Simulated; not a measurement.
# Surface energy of the (10-10) face of hcp Re at several levels of theory

No measured value is used here.

```json
[
 {"level (code)": "PBE", "value (J/m²)": "2.90"},
 {"level (code)": "PBEsol", "value (J/m²)": "3.30"},
 {"level (code)": "r²SCAN", "value (J/m²)": "[?]"}
]
```

### Question
Fill in the missing entries.

### Answer

- r²SCAN, value (J/m²): 3.11

Density-functional levels without +SOC have no spin–orbit coupling. Computed faces are unreconstructed. Each level is taken at its own relaxed cell. The program's density-functional and Hartree–Fock values are scalar-relativistic unless marked +SOC, with PAW data made under PBE.
